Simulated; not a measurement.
InI in space group Cmcm (No. 63; In on 4c, I on 4c), the unnamed program at the PBE level (PAW), all energies at zero smearing, with the estimated change up to a 700 eV cutoff added, with one set of potentials and settings (totals compare only within such a set). Cell of 4 atoms (2 In, 2 I): -26223.453 eV.

```
element              reference phase  E (eV/atom)
-------  ---------------------------  -----------
In       I4/mmm, 1 atoms in the cell   -5597.8481
I          Cmce, 4 atoms in the cell   -7512.9095
```

Formation energy per atom, worked out: (-26223.453 − 2×(-5597.8481) − 2×(-7512.9095))/4 = -0.485 eV/atom (-47 kJ per mol of atoms), at 0 K, without zero-point energy or fitted corrections.

Measured, for comparison: ΔH_f (eV/atom) -0.60 [room temperature; 298 K; as given in CRC Handbook of Chemistry and Physics, Standard Thermodynamic Properties of Chemical Substances] against -0.48. The calculation is for a static lattice.

The workflow started from an entry of the Crystallography Open Database (COD). Whether it is the stable phase at ambient conditions was not checked. The PBE relaxation kept the symmetry of its start; whether a distortion lowers the energy is not shown. A crystal of weakly bound layers computed without a dispersion correction: the cell and the soft elastic constants depend strongly on that. The references are the lowest solids computed at this level, not always the standard phases. Scalar-relativistic: spin–orbit coupling is off unless named, which matters more the heavier the elements.

Potentials: the later of the program's two PAW sets.
